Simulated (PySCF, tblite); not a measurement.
**aluminium trifluoride and dimethyl sulfide**

A gas-phase complex of aluminium trifluoride and dimethyl sulfide; neutral, singlet. The structure comes from a short search (6 tight-binding starts) and was relaxed by PBE0-D3(BJ)/def2-SVPD; another way of binding may lie lower. No frequency run checks that it is a minimum.

Parts: 1 = aluminium trifluoride ([F][Al]([F])[F]), atoms 1–4; 2 = dimethyl sulfide (CSC), atoms 5–13.

```tsv
atom	part	x (Å)	y (Å)	z (Å)
F1	1	-1.339	-1.200	0.145
Al2	1	0.168	-0.527	-0.152
F3	1	0.349	0.210	-1.658
F4	1	1.025	0.179	1.105
C5	2	2.965	-1.661	-1.197
S6	2	1.472	-2.477	-0.582
C7	2	0.677	-2.974	-2.130
H8	2	3.461	-1.210	-0.328
H9	2	2.695	-0.878	-1.916
H10	2	3.625	-2.409	-1.654
H11	2	-0.308	-3.377	-1.864
H12	2	0.554	-2.101	-2.784
H13	2	1.279	-3.752	-2.614
```

```json
{"contact": "Al2···S6", "kind (by geometry)": "bond", "distance (Å)": "2.385", "angle (°)": "-"}
```

The parts are joined by the bond Al2–S6, so these are energies of forming such bonds; deforming the relaxed parts to their shape in the adduct costs 7.1 kcal/mol, which the interaction energies leave out.

Interaction energies are complex less parts, with the parts frozen as they stand in it; counterpoise-corrected, in kcal/mol (PySCF).

**Question.** How strongly do the parts interact, level by level?

**Answer.** 
```tsv
level	interaction	superposition error removed
wB97M-D3(BJ)/def2-SVPD	-38.02	-2.22
PBE0-D3(BJ)/def2-SVPD	-40.30	-2.28
```

**Question.** What holds them together? Decompose the wB97M-D3(BJ)/def2-SVPD energy: frozen parts, their antisymmetrised product, then relaxation.

**Answer.** electrostatic -50.9, Pauli repulsion +48.3, orbital relaxation -34.5, dispersion correction -3.1 kcal/mol, which sum to the value before the counterpoise correction; the Pauli term holds the exchange-correlation of the frozen density too. Of the attraction, 57 % is electrostatic, 39 % is orbital relaxation, 4 % is dispersion correction.

The parts were also relaxed and run alone, at the levels used for the complex: shieldings by PBE0/pcSseg-1; core levels by delta-SCF with SCAN, pcX-2 on the ionised atom and pcseg-1 elsewhere, spin-free X2C (2p3/2 is the spin-free 2p value less a third of a first-order spin-orbit splitting).

Values alone: shielding of Al2 (ppm): 507.4; shielding of S6 (ppm): 594.8; F1 1s core level (eV): 693.01; Al2 2p3/2 core level (eV): 83.71; S6 2p3/2 core level (eV): 169.15.

**Question.** How do these values change when the complex forms?

**Answer.** 
| property | alone | in the complex | change |
| --- | --- | --- | --- |
| shielding of Al2 (ppm) | 507.4 | 512.4 | +5.0 |
| shielding of S6 (ppm) | 594.8 | 594.1 | -0.7 |
| F1 1s core level (eV) | 693.01 | 691.30 | -1.71 |
| Al2 2p3/2 core level (eV) | 83.71 | 81.17 | -2.54 |
| S6 2p3/2 core level (eV) | 169.15 | 171.24 | +2.09 |

Run times: 5 timed runs behind this (inputs of 13 atoms) took 5.8 s to 1.9 min of wall time each (median 48 s), on one thread of Arm Neoverse N1. For example: PBE0/pcSseg-1 NMR shielding in PySCF, 38 s. The hosts were shared with other jobs.
